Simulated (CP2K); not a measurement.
# GFN2-xTB run of C2H4S (thiirane), part 2 of 2

CP2K 2026.2. The steps go on from the part before.

### 3 The doublet cation

The input, mol.inp:

```
&GLOBAL
    PROJECT_NAME mol
    RUN_TYPE ENERGY
    PRINT_LEVEL MEDIUM
&END

&FORCE_EVAL
    METHOD QUICKSTEP
    &DFT
        CHARGE 1
        MULTIPLICITY 2
        LSD T
        &QS
            METHOD XTB
            EPS_DEFAULT 1.0E-10
            &XTB
                GFN_TYPE TBLITE
                &TBLITE
                    METHOD GFN2
                &END
                CHECK_ATOMIC_CHARGES F
            &END
        &END
        ! cluster boundary conditions
        &POISSON
            PERIODIC NONE
            POISSON_SOLVER ANALYTIC
        &END
        &SCF
            SCF_GUESS ATOMIC
            EPS_SCF 1.0E-06
            MAX_SCF 150
            ADDED_MOS 2
            &DIAGONALIZATION
                ALGORITHM STANDARD
            &END
            &MIXING
                METHOD DIRECT_P_MIXING
                ALPHA 0.4
            &END
            &SMEAR ON
                METHOD FERMI_DIRAC
                ELECTRONIC_TEMPERATURE [K] 300
                FIXED_MAGNETIC_MOMENT 1.0
            &END
        &END
        ! extra output
        &PRINT
            &MOMENTS
                PERIODIC F
                REFERENCE COM
                MAX_MOMENT 1
            &END
            &MO ON
                ENERGIES T
                OCCUPATION_NUMBERS T
                NDIGITS 6
                &EACH
                    QS_SCF 0
                &END
                ADD_LAST NUMERIC
            &END
            &HIRSHFELD OFF
            &END
        &END
    &END
    &SUBSYS
        &CELL
            ABC 10.5 10 10.5
            PERIODIC NONE
        &END
        &COORD
            C     -0.515770     0.123480    -0.520180
            C      0.600760    -0.036080     0.435470
            S     -0.898110    -0.923600     0.895080
            H     -0.448740    -0.388430    -1.473330
            H     -1.032050     1.076250    -0.547280
            H      0.855300     0.806520     1.068140
            H      1.438610    -0.658150     0.142080
        &END
        &TOPOLOGY
            &CENTER_COORDINATES
            &END
        &END
    &END
&END
```

Launch:

```console
OMP_NUM_THREADS=1 cp2k.psmp -i mol.inp -o mol.out
```

Standard output:

```text
CP2K| version string:                                       CP2K version 2026.2
 CP2K| Input file name                                                   mol.inp

 GLOBAL| Basis set file name                                           BASIS_SET
 GLOBAL| Potential file name                                           POTENTIAL
 GLOBAL| Coordinate file name                                      __STD_INPUT__
 GLOBAL| Method name                                                        CP2K
 GLOBAL| Project name                                                        mol
 GLOBAL| Run type                                                         ENERGY
 GLOBAL| FFT library                                                       FFTW3
 GLOBAL| Diagonalization library                                       ScaLAPACK
 GLOBAL| Global print level                                               MEDIUM
 GLOBAL| Total number of message passing processes                             1
 GLOBAL| Number of threads for this process                                    1
 GLOBAL| CPU model name                                                  UNKNOWN

 CELL| Volume [angstrom^3]:                                          1102.500000
 CELL| Vector a [angstrom]:      10.500     0.000     0.000   |a| =    10.500000
 CELL| Vector b [angstrom]:       0.000    10.000     0.000   |b| =    10.000000
 CELL| Vector c [angstrom]:       0.000     0.000    10.500   |c| =    10.500000
 CELL| Angle (b,c), alpha [degree]:                                    90.000000
 CELL| Angle (a,c), beta  [degree]:                                    90.000000
 CELL| Angle (a,b), gamma [degree]:                                    90.000000
 CELL| Numerically orthorhombic:                                             YES
 CELL| Periodicity                                                          NONE

 GENERATE|  Preliminary Number of Bonds generated:                             0
 GENERATE|  Achieved consistency in connectivity generation.

                  #####   #####        #     #   #     #       #
                 #     # #     #      #    ##### #     #   # #####  ####
                 #     # #           #       #   ###   #       #   #    #
                 #     #  #####     #        #   #  #  #   #   #   ######
                 #   # #       #   #         #   #   # #   #   #   #
                 #    #  #     #  #          #   #  #  # # #   #    #   #
                  #### #  #####  #           #   ###   ##  #   #     ###

                                   GFN2-xTB
                                 Version 0.0

 xTB| Parameter file                                             xTB1_parameters
 xTB| Basis expansion STO-NG                                                   6
 xTB| Basis expansion STO-NG for Hydrogen                                      4
 xTB| Repulsive pair potential accuracy                               0.1000E-09
 xTB| Repulsive enhancement factor                                      0.000000
 xTB| Halogen interaction potential                                            T
 xTB| Halogen interaction potential cutoff radius                         20.000
 xTB| Nonbonded interactions                                                   F
 xTB| vdW potential type:                                              DFTD3(BJ)
 xTB| D3 Dispersion: Parameter                                         dftd3.dat
 xTB| Huckel constants ks kp kd                        1.850     2.250     2.000
 xTB| Huckel constants ksp k2sh                                  2.080     2.850
 xTB| Mataga-Nishimoto exponent                                            2.000
 xTB| Repulsion potential exponent                                         1.500
 xTB| Coordination number scaling kcn(s) kcn(p) kc     0.006    -0.003    -0.005
 xTB| Electronegativity scaling                                           -0.007
 xTB| Halogen potential scaling kxr kx2                          1.300     0.440
 xTB| SCC mixer:                                                       AUTO
 xTB| tblite accuracy:                                                 1.000E+00
 xTB| tblite SCC mixer damping:                                            0.400
 xTB| tblite SCC mixer iterations:                                           250
 xTB| tblite SCC mixer memory:                                               250
 xTB| tblite SCC mixer solver:                                         GVD
 xTB| tblite SCC mixer omega0:                                         1.000E-02
 xTB| tblite SCC mixer min weight:                                     1.000E+00
 xTB| tblite SCC mixer max weight:                                     1.000E+05
 xTB| tblite SCC mixer weight factor:                                  1.000E-02

 ATOMIC KIND INFORMATION

  1. Atomic kind: C                                     Number of atoms:       2

     Orbital Basis Set                                                 C _STO-4G

       Number of orbital shell sets:                                           2
       Number of orbital shells:                                               2
       Number of primitive Cartesian functions:                                8
       Number of Cartesian basis functions:                                    4
       Number of spherical basis functions:                                    4
       Norm type:                                                              3

     AE Potential information for                                         Carbon
       Gaussian exponent of the core charge distribution:               3.373250
       Electronic configuration (s p d ...):                       2   2   0   0

[... 93 lines left out ...]
 Extrapolation method: initial_guess

 Spin 1

 Number of electrons:                                                          9
 Number of occupied orbitals:                                                  9
 Number of molecular orbitals:                                                21

 Spin 2

 Number of electrons:                                                          8
 Number of occupied orbitals:                                                  8
 Number of molecular orbitals:                                                10

 Number of orbital functions:                                                 21
 Number of independent orbital functions:                                     21

 SCF WAVEFUNCTION OPTIMIZATION

  Step     Update method      Time    Convergence         Total energy    Change
  ------------------------------------------------------------------------------
     1 TBLite/Diag 0.40E+00    0.0     0.09775175        -9.0104603042 -9.01E+00
     2 TBLite/Diag 0.40E+00    0.0     0.08285916        -9.0378567815 -2.74E-02
     3 TBLite/Diag 0.40E+00    0.0     0.02414592        -9.0408567875 -3.00E-03
     4 TBLite/Diag 0.40E+00    0.0     0.00335684        -9.0409107735 -5.40E-05
     5 TBLite/Diag 0.40E+00    0.0     0.00202850        -9.0409160684 -5.29E-06
     6 TBLite/Diag 0.40E+00    0.0     0.00020015        -9.0409166291 -5.61E-07
     7 TBLite/Diag 0.40E+00    0.0     0.00032245        -9.0409168187 -1.90E-07
     8 TBLite/Diag 0.40E+00    0.0     0.00005503        -9.0409168285 -9.79E-09
     9 TBLite/Diag 0.40E+00    0.0     0.00000353        -9.0409168286 -6.82E-11
    10 TBLite/Diag 0.40E+00    0.0     0.00000182        -9.0409168286 -8.43E-12
    11 TBLite/Diag 0.40E+00    0.0     0.00000058        -9.0409168286 -8.17E-13

  *** SCF run converged in    11 steps ***

  Core Hamiltonian energy:                                     -9.24812257609901
  Repulsive potential energy:                                   0.10551594049423
  Electrostatic energy:                                         0.11211057300452
  Self-consistent dispersion energy:                           -0.00234596927401
  Non-self consistent dispersion energy:                        0.00000028131108
  Correction for halogen bonding:                               0.00000000000000
  Electronic entropic energy:                                  -0.00000000000011
  Fermi energy:                                                -0.57107208113046

  Total energy:                                                -9.04091682856690
  Total energy (extrapolated to T->0):                         -9.04091682856684

 MULLIKEN POPULATION ANALYSIS

 # Atom  Element  Kind  Atomic population (alpha,beta)   Net charge  Spin moment
      1   C          1           2.012581     2.061354    -0.073935    -0.048772
      2   C          1           2.012580     2.061353    -0.073933    -0.048774
      3   S          2           3.236868     2.222705     0.540427     1.014163
      4   H          3           0.434493     0.413647     0.151861     0.020846
      5   H          3           0.434493     0.413646     0.151861     0.020846
      6   H          3           0.434493     0.413648     0.151860     0.020845
      7   H          3           0.434493     0.413647     0.151860     0.020845
 # Total charge and spin         9.000000     8.000000     1.000000

 TB_DIPOLE| Dipole type                                             non-periodic
 TB_DIPOLE| Ref. Point [Bohr]       8.68954823       8.43297589      11.14841993
 TB_DIPOLE| Moment [a.u.]           0.15163706       0.15594180      -0.15112837
 TB_DIPOLE| Moment [Debye]          0.38542292       0.39636449      -0.38412997
 TB_DIPOLE| Derivative [a.u.]       0.00000000       0.00000000       0.00000000

 MO| ALPHA EIGENVALUES AND OCCUPATION NUMBERS
 MO|
 MO|  Index      Eigenvalue [a.u.]        Eigenvalue [eV]             Occupation
 MO|      1              -1.006032             -27.375509               1.000000
 MO|      2              -0.865136             -23.541536               1.000000
 MO|      3              -0.808503             -22.000491               1.000000
[... 17 lines of this table left out ...]
 MO|     21               0.146351               3.982400               0.000000
 MO| Sum:                                                               9.000000
 MO| E(Fermi):           -0.497728 a.u.        -13.543869 eV
 MO| Band gap:            0.181676 a.u.          4.943651 eV

 MO| BETA EIGENVALUES AND OCCUPATION NUMBERS
 MO|
 MO|  Index      Eigenvalue [a.u.]        Eigenvalue [eV]             Occupation
 MO|      1              -0.975317             -26.539738               1.000000
 MO|      2              -0.860389             -23.412373               1.000000
 MO|      3              -0.806850             -21.955499               1.000000
[... 6 lines of this table left out ...]
 MO|     10              -0.451854             -12.295583               0.000000
 MO| Sum:                                                               8.000000
 MO| E(Fermi):           -0.644416 a.u.        -17.535454 eV

 ENERGY| Total FORCE_EVAL ( QS ) energy [hartree]             -9.040916828566900

 MEMORY| Estimated peak process memory [MiB]                                 139

 -------------------------------------------------------------------------------
 ----                             MULTIGRID INFO                            ----
 -------------------------------------------------------------------------------
 total grid count     :           506              cutoff [a.u.]            1.00

 -------------------------------------------------------------------------------
 -                                                                             -
 -                                T I M I N G                                  -
 -                                                                             -
 -------------------------------------------------------------------------------
 SUBROUTINE                       CALLS  ASD         SELF TIME        TOTAL TIME
                                MAXIMUM       AVERAGE  MAXIMUM  AVERAGE  MAXIMUM
 CP2K                                 1  1.0    0.003    0.003    0.039    0.039
 qs_energies                          1  2.0    0.000    0.000    0.033    0.033
 scf_env_do_scf                       1  3.0    0.000    0.000    0.030    0.030
 scf_env_do_scf_inner_loop           11  4.0    0.003    0.003    0.029    0.029
 qs_scf_new_mos                      11  5.0    0.000    0.000    0.021    0.021
 calculate_dm_sparse                 24  6.0    0.000    0.000    0.013    0.013
 cp_dbcsr_plus_fm_fm_t               24  7.0    0.000    0.000    0.013    0.013
 dbcsr_multiply_generic              24  8.0    0.001    0.001    0.010    0.010
 make_m2s                            48  9.0    0.000    0.000    0.005    0.005
 copy_dbcsr_to_fm                    44  6.4    0.000    0.000    0.005    0.005
 qs_ks_update_qs_env                 11  5.0    0.000    0.000    0.004    0.004
 qs_diis_b_step                      10  6.0    0.000    0.000    0.004    0.004
 dbcsr_complete_redistribute         91  8.2    0.002    0.002    0.004    0.004
 rebuild_ks_matrix                   11  6.0    0.000    0.000    0.004    0.004
 build_tblite_ks_matrix              11  7.0    0.003    0.003    0.004    0.004
 -------------------------------------------------------------------------------

 -------------------------------------------------------------------------------
```

Wall time 0.26 s (1 thread of Arm Neoverse V1, shared host).

### 4 Outcome

What follows sums up all 2 parts.

Level: GFN2-xTB.

| quantity | value |
| --- | --- |
| singlet C2H4S: total energy | -9.53485 Eh |
| singlet C2H4S: dipole moment (from atomic charges alone) | 1.89 D |
| singlet C2H4S: HOMO energy | -9.91 eV |
| singlet C2H4S: LUMO energy | -6.24 eV |
| singlet C2H4S: HOMO–LUMO gap | 3.67 eV |
| singlet C2H4S: dispersion energy | -7.54 kJ/mol |
| doublet cation: total energy | -9.04092 Eh |
| doublet cation: HOMO energy (highest over α and β) | -17.59 eV |
| doublet cation: LUMO energy (lowest over α and β) | -16.84 eV |
| doublet cation: dispersion energy | -6.16 kJ/mol |
| vertical ionisation energy (to the doublet cation) | 13.441 eV |

What this shows: The vertical ionisation energy comes to 13.44 eV (310 kcal/mol). No empirical shift is applied, and without it xTB methods put this difference several eV too high. The dipole (singlet C2H4S) comes from point charges on the atoms alone, without atomic dipoles, so it is partial.
